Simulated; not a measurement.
# P2N3− (triplet): energies up the ladder

The task, for P2N3− (triplet): energies up the ladder. Charge -1. Spin multiplicity 3.

Method: the levels named in each step.

### 1 Starting point

Bond lengths: N1–N2 1.246 Å, N2–P3 1.655 Å, P3–P4 2.150 Å, N1–N5 1.245 Å, P4–N5 1.655 Å. Angles: N1–N2–P3 113.6°, N2–N1–N5 129.3°, N2–P3–P4 91.7°, P3–P4–N5 91.7°, N1–N5–P4 113.6°.

Coordinates:

```xyz
5

N    -0.0731   -1.4186   -0.2770
N     1.0781   -0.9488   -0.1974
P     1.1108    0.6753    0.1205
P    -1.0368    0.7765    0.1632
N    -1.1695   -0.8429   -0.1528
```

### 2 A rough first relaxation, PBE-D4/def2-SVPD

input.yaml reads:

```yaml
crystal:
  periodic: [false, false, false]
  atoms:
    - { symbol: "N", position_ang: [-0.07312, -1.41863, -0.27698] }
    - { symbol: "N", position_ang: [1.07815, -0.9488, -0.19743] }
    - { symbol: P, position_ang: [1.1108, 0.67527, 0.12054] }
    - { symbol: P, position_ang: [-1.03675, 0.77647, 0.16322] }
    - { symbol: "N", position_ang: [-1.16954, -0.84288, -0.15278] }
magnetization:
  spin_polarized: true
  initial_magnetization: 2
total_charge: -1
basis:
  gaussian: { orbitals: def2-SVPD }
hamiltonian:
  xc: pbe
  dispersion: d4
relax:
  f_tol: 0.03
  max_steps: 200
```

The run is started by

```console
dft run input.yaml --threads 4 --pin off --max-ram 10240MiB --backend cpu --events-out ev --progress --plain --runs-dir out
```

Output, shortened:

```text
Warning: RAYON_NUM_THREADS=4 ignored (pool sized by the plan → 4); use --threads N
[...]
Functional definition: PBE
[...]
991 factors; their error is unknown
[...]
mean field -23023.09469273 eV, -846.0831243438 hartree, gradient 9.0e-6 eV, S^2 2.005002; 10 other end points of the search recorded, 0 dependent functions left out
[...]
reference -23023.09472849 eV, -846.0831256580 hartree; 27, 25 occupied and 81, 83 virtual orbitals, 991 factors
relax step   1: F+E_penalty+E_count = -23023.31858860 eV  Δ(F+E_penalty+E_count) = +0.000e0 eV  max|allowed force component| = 3.535e0 eV/Å  Δτ_max = 0.0000 Å  (256 SCF iters, accepted)
[...]
relax step   3: F+E_penalty+E_count = -23023.96629611 eV  Δ(F+E_penalty+E_count) = -2.495e-1 eV  max|allowed force component| = 7.030e-1 eV/Å  Δτ_max = 0.0849 Å  (54 SCF iters, accepted)
[...]
relax step   5: F+E_penalty+E_count = -23023.98242104 eV  Δ(F+E_penalty+E_count) = -2.891e-3 eV  max|allowed force component| = 1.340e-1 eV/Å  Δτ_max = 0.0078 Å  (43 SCF iters, accepted)
[...]
relax step   7: F+E_penalty+E_count = -23023.98309798 eV  Δ(F+E_penalty+E_count) = -3.210e-4 eV  max|allowed force component| = 3.630e-2 eV/Å  Δτ_max = 0.0030 Å  (42 SCF iters, accepted)
[...]
relax step   9: F+E_penalty+E_count = -23023.98297171 eV  Δ(F+E_penalty+E_count) = +1.263e-4 eV  max|allowed force component| = 6.373e-2 eV/Å  Δτ_max = 0.0046 Å  (44 SCF iters, rejected (line search))
[...]
relax step  10: F+E_penalty+E_count = -23023.98322291 eV  Δ(F+E_penalty+E_count) = -1.249e-4 eV  max|allowed force component| = 4.893e-3 eV/Å  Δτ_max = 0.0021 Å  (43 SCF iters, accepted)
991 factors; their error is unknown
[...]
mean field -23023.76174290 eV, -846.1076379854 hartree, gradient 3.3e-5 eV, S^2 2.008456; 7 other end points of the search recorded, 0 dependent functions left out
[...]
reference -23023.76177908 eV, -846.1076393149 hartree; 27, 25 occupied and 81, 83 virtual orbitals, 991 factors
Total energy: -23023.98325909 eV, -846.1157785552 hartree
Atom 0 at    -0.074048    -1.481097    -0.204179 Å, force    -0.003098    -0.000386     0.000804 eV/Å
Atom 1 at     1.103032    -0.990475    -0.262519 Å, force     0.004893     0.001546    -0.000349 eV/Å
Atom 2 at     1.194584     0.742738     0.147033 Å, force     0.001556     0.000841     0.000204 eV/Å
Atom 3 at    -1.112948     0.851857     0.192932 Å, force     0.000627    -0.002302    -0.000346 eV/Å
Atom 4 at    -1.201080    -0.881593    -0.216698 Å, force    -0.003978     0.000301    -0.000313 eV/Å
Dipole moment:     0.004385     0.099471    -0.013315 e Å
```

It took 43 s on 4 threads of Arm Neoverse N1, shared host; peak memory 0.28 GiB.

Step by step:

```csv
step,E - E(step 1) (eV),largest force component (eV/Å)
1,0.0000,3.5355
2,-0.3982,1.7721
3,-0.6477,0.7030
4,-0.6609,0.2173
5,-0.6638,0.1340
6,-0.6642,0.0794
7,-0.6645,0.0363
8,-0.6299,0.7128
9,-0.6644,0.0637
10,-0.6646,0.0049
```

Step 1 is the start. Steps 8, 9 were tried and not accepted.

Before: Bond lengths: N1–N2 1.246 Å, N2–P3 1.655 Å, P3–P4 2.150 Å, N1–N5 1.245 Å, P4–N5 1.655 Å. Angles: N1–N2–P3 113.6°, N2–N1–N5 129.3°, N2–P3–P4 91.7°, P3–P4–N5 91.7°, N1–N5–P4 113.6°.

After: Bond lengths: N1–N2 1.277 Å, N2–P3 1.783 Å, P3–P4 2.311 Å, N1–N5 1.277 Å, P4–N5 1.783 Å. Angles: N1–N2–P3 114.2°, N2–N1–N5 129.3°, N2–P3–P4 90.0°, P3–P4–N5 89.9°, N1–N5–P4 114.2°.

### 3 Relaxation, PBE0-D4/def2-TZVPPD

input.yaml reads:

```yaml
crystal:
  periodic: [false, false, false]
  atoms:
    - { symbol: "N", position_ang: [-0.074048, -1.48109729, -0.20417857] }
    - { symbol: "N", position_ang: [1.10303154, -0.9904748, -0.26251851] }
    - { symbol: P, position_ang: [1.1945844, 0.74273803, 0.14703334] }
    - { symbol: P, position_ang: [-1.11294819, 0.85185658, 0.19293175] }
    - { symbol: "N", position_ang: [-1.20107975, -0.88159252, -0.21669801] }
magnetization:
  spin_polarized: true
  initial_magnetization: 2
total_charge: -1
basis:
  gaussian: { orbitals: def2-TZVPPD.json }
hamiltonian:
  xc: pbe0
  dispersion: d4
relax:
  f_tol: 0.002
  max_steps: 150
```

The run is started by

```console
dft run input.yaml --threads 4 --pin off --max-ram 10240MiB --backend cpu --events-out ev --progress --plain --runs-dir out
```

Output, shortened:

```text
Warning: RAYON_NUM_THREADS=4 ignored (pool sized by the plan → 4); use --threads N
[...]
Functional definition: PBE0
[...]
1217 factors; their error is unknown
[...]
mean field -23035.78160611 eV, -846.5493598108 hartree, gradient 9.0e-6 eV, S^2 2.027372; 4 other end points of the search recorded, 0 dependent functions left out
[...]
reference -23035.78163418 eV, -846.5493608427 hartree; 27, 25 occupied and 180, 182 virtual orbitals, 1217 factors
relax step   1: F+E_penalty+E_count = -23035.96565057 eV  Δ(F+E_penalty+E_count) = +0.000e0 eV  max|allowed force component| = 7.623e-1 eV/Å  Δτ_max = 0.0000 Å  (95 SCF iters, accepted)
[...]
relax step   3: F+E_penalty+E_count = -23036.01824684 eV  Δ(F+E_penalty+E_count) = -1.584e-2 eV  max|allowed force component| = 2.087e-1 eV/Å  Δτ_max = 0.0181 Å  (55 SCF iters, accepted)
[...]
relax step  11: F+E_penalty+E_count = -23036.02174110 eV  Δ(F+E_penalty+E_count) = -1.986e-7 eV  max|allowed force component| = 5.585e-4 eV/Å  Δτ_max = 0.0001 Å  (40 SCF iters, accepted)
1217 factors; their error is unknown
[...]
mean field -23035.83704559 eV, -846.5513971743 hartree, gradient 2.4e-5 eV, S^2 2.028861; 7 other end points of the search recorded, 0 dependent functions left out
[...]
reference -23035.83707363 eV, -846.5513982046 hartree; 27, 25 occupied and 180, 182 virtual orbitals, 1217 factors
Total energy: -23036.02176913 eV, -846.5581856393 hartree
Atom 0 at    -0.073844    -1.479145    -0.195050 Å, force     0.000559     0.000352    -0.000080 eV/Å
Atom 1 at     1.088514    -0.962904    -0.261608 Å, force     0.000287    -0.000109     0.000071 eV/Å
Atom 2 at     1.178471     0.715790     0.142198 Å, force    -0.000121    -0.000513    -0.000099 eV/Å
Atom 3 at    -1.099469     0.823307     0.187492 Å, force    -0.000295     0.000034    -0.000026 eV/Å
Atom 4 at    -1.184133    -0.855618    -0.216462 Å, force    -0.000429     0.000236     0.000134 eV/Å
Dipole moment:     0.007805     0.165937    -0.001798 e Å
```

It took 2 min on 4 threads of Arm Neoverse N1, shared host; peak memory 0.69 GiB.

Step by step:

| step | E - E(step 1) (eV) | largest force component (eV/Å) |
| --- | --- | --- |
| 1 | 0.0000 | 0.7623 |
| 2 | -0.0368 | 0.4797 |
| 3 | -0.0526 | 0.2087 |
| 4 | -0.0536 | 0.1965 |
| 5 | -0.0558 | 0.0827 |
| 6 | -0.0397 | 0.5080 |
| 7 | -0.0560 | 0.0292 |
| 8 | -0.0561 | 0.0116 |
| 9 | -0.0561 | 0.0068 |
| 10 | -0.0561 | 0.0022 |
| 11 | -0.0561 | 0.0006 |

Step 1 is the start. Step 6 was tried and not accepted.

Before: Bond lengths: N1–N2 1.277 Å, N2–P3 1.783 Å, P3–P4 2.311 Å, N1–N5 1.277 Å, P4–N5 1.783 Å. Angles: N1–N2–P3 114.2°, N2–N1–N5 129.3°, N2–P3–P4 90.0°, P3–P4–N5 89.9°, N1–N5–P4 114.2°.

After: Bond lengths: N1–N2 1.274 Å, N2–P3 1.729 Å, P3–P4 2.281 Å, N1–N5 1.274 Å, P4–N5 1.729 Å. Angles: N1–N2–P3 115.4°, N2–N1–N5 126.6°, N2–P3–P4 89.9°, P3–P4–N5 89.9°, N1–N5–P4 115.4°.

### 4 Frequencies, PBE0-D4/def2-TZVPPD

input.yaml reads:

```yaml
crystal:
  periodic: [false, false, false]
  atoms:
    - { symbol: "N", position_ang: [-0.07384385, -1.47914483, -0.1950504] }
    - { symbol: "N", position_ang: [1.08851448, -0.96290388, -0.26160815] }
    - { symbol: P, position_ang: [1.17847142, 0.71578977, 0.14219801] }
    - { symbol: P, position_ang: [-1.09946934, 0.82330714, 0.1874922] }
    - { symbol: "N", position_ang: [-1.18413271, -0.85561821, -0.21646166] }
magnetization:
  spin_polarized: true
  initial_magnetization: 2
total_charge: -1
basis:
  gaussian: { orbitals: def2-TZVPPD.json }
hamiltonian:
  xc: pbe0
  dispersion: d4
phonons: {}
```

The run is started by

```console
dft run input.yaml --threads 4 --pin off --max-ram 10240MiB --backend cpu --events-out ev --progress --plain --runs-dir out
```

Output, shortened:

```text
Warning: RAYON_NUM_THREADS=4 ignored (pool sized by the plan → 4); use --threads N
[...]
[... 1 set-up line as earlier in the session ...]
[...]
1217 factors; their error is unknown
[...]
mean field -23035.83704564 eV, -846.5513971762 hartree, gradient 2.8e-5 eV, S^2 2.028861; 6 other end points of the search recorded, 0 dependent functions left out
[...]
reference -23035.83707368 eV, -846.5513982065 hartree; 27, 25 occupied and 180, 182 virtual orbitals, 1217 factors
[...]
1217 factors; their error is unknown
mean field -23035.83688160 eV, -846.5513911477 hartree, gradient 2.0e-6 eV, S^2 2.028865; 0 other end points of the search recorded, 0 dependent functions left out
[...]
reference -23035.83690964 eV, -846.5513921781 hartree; 27, 25 occupied and 180, 182 virtual orbitals, 1217 factors
[...]
1217 factors; their error is unknown
[...]
1217 factors; their error is unknown
mean field -23035.83703209 eV, -846.5513966783 hartree, gradient 2.2e-6 eV, S^2 2.028853; 0 other end points of the search recorded, 0 dependent functions left out
[...]
reference -23035.83706013 eV, -846.5513977088 hartree; 27, 25 occupied and 180, 182 virtual orbitals, 1217 factors
Total energy: -23036.02176918 eV, -846.5581856412 hartree
Atom 0 at    -0.073844    -1.479145    -0.195050 Å, force     0.000558     0.000364    -0.000079 eV/Å
Atom 1 at     1.088514    -0.962904    -0.261608 Å, force     0.000278    -0.000110     0.000070 eV/Å
Atom 2 at     1.178471     0.715790     0.142198 Å, force    -0.000122    -0.000516    -0.000098 eV/Å
Atom 3 at    -1.099469     0.823307     0.187492 Å, force    -0.000293     0.000035    -0.000026 eV/Å
Atom 4 at    -1.184133    -0.855618    -0.216462 Å, force    -0.000421     0.000227     0.000132 eV/Å
Dipole moment:     0.007804     0.165936    -0.001798 e Å
Vibrations: 84.52 363.90 420.00 500.09 620.62 635.71 712.42 994.23 1259.62 cm⁻¹, zero-point energy 0.346603 eV
```

Wall time 3.7 min (4 threads of Arm Neoverse N1, shared host); peak memory 0.69 GiB.

Harmonic frequencies (cm⁻¹; negative: imaginary): 85, 364, 420, 500, 621, 636, 712, 994, 1260.

### 5 Single point, PBE-D4/def2-TZVPPD

input.yaml, as its differences from that of step 4:

```diff
@@ -15,4 +15,3 @@
 hamiltonian:
-  xc: pbe0
+  xc: pbe
   dispersion: d4
-phonons: {}
```

The run is started by

```console
dft run input.yaml --threads 4 --pin off --max-ram 10240MiB --backend cpu --events-out ev --progress --plain --runs-dir out
```

Output:

```text
Warning: RAYON_NUM_THREADS=4 ignored (pool sized by the plan → 4); use --threads N
Engine: dft, aarch64-unknown-linux-gnu
[... 1 set-up line as earlier in the session ...]
  parameter kappa = 0.804
  parameter beta = 0.06672455060314922
  exchange = pbe_x(kappa = kappa, mu = beta*pi^2/3)
  correlation = pbe_c(beta = beta)
1169 factors; their error is unknown
mean field evaluation 1: about -23032.9219 eV, gradient 2.4e1 eV
mean field evaluation 2: about -23021.5506 eV, gradient 5.5e1 eV
mean field evaluation 4: about -23033.9457 eV, gradient 1.5e1 eV
mean field evaluation 8: about -23035.0928 eV, gradient 1.0e-1 eV
mean field evaluation 16: about -23035.0691 eV, gradient 4.5e-3 eV
mean field evaluation 32: about -23033.0798 eV, gradient 5.0e0 eV
mean field evaluation 64: about -23034.5379 eV, gradient 3.5e0 eV
mean field -23035.06904888 eV, -846.5231738159 hartree, gradient 3.1e-5 eV, S^2 2.010109; 6 other end points of the search recorded, 0 dependent functions left out
reference -23035.06908610 eV, -846.5231751836 hartree; 27, 25 occupied and 180, 182 virtual orbitals, 1169 factors
Total energy: -23035.29165442 eV, -846.5313544183 hartree
```

Wall time 13 s (4 threads of Arm Neoverse N1, shared host); peak memory 0.45 GiB.

### 6 Single point, r2SCAN-D4/def2-TZVPPD

input.yaml, as its differences from that of step 5:

```diff
@@ -15,3 +15,3 @@
 hamiltonian:
-  xc: pbe
+  xc: r2scan
   dispersion: d4
```

The run is started by

```console
dft run input.yaml --threads 4 --pin off --max-ram 10240MiB --backend cpu --events-out ev --progress --plain --runs-dir out
```

Output:

```text
Warning: RAYON_NUM_THREADS=4 ignored (pool sized by the plan → 4); use --threads N
[... 1 set-up line as earlier in the session ...]
Functional definition: r2SCAN
  parameter k0 = 0.174
  parameter k1 = 0.065
  parameter a1 = 4.9479
  exchange = r2scan_x(k0 = k0, k1 = k1, a1 = a1)
  correlation = r2scan_c
1169 factors; their error is unknown
mean field evaluation 1: about -23042.6200 eV, gradient 2.1e1 eV
mean field evaluation 2: about -23036.6131 eV, gradient 4.2e1 eV
mean field evaluation 4: about -23043.7975 eV, gradient 1.1e1 eV
mean field evaluation 8: about -23044.3658 eV, gradient 1.9e-1 eV
mean field evaluation 16: about -23044.3422 eV, gradient 4.6e-3 eV
mean field evaluation 32: about -23042.4940 eV, gradient 3.1e0 eV
mean field -23044.34223271 eV, -846.8639570360 hartree, gradient 3.1e-5 eV, S^2 2.023981; 4 other end points of the search recorded, 0 dependent functions left out
reference -23044.34224807 eV, -846.8639576004 hartree; 27, 25 occupied and 180, 182 virtual orbitals, 1169 factors
Total energy: -23044.38947867 eV, -846.8656932928 hartree
```

Wall time 23 s (4 threads of Arm Neoverse N1, shared host); peak memory 0.49 GiB.

(Part 1 of 2 ends here.)
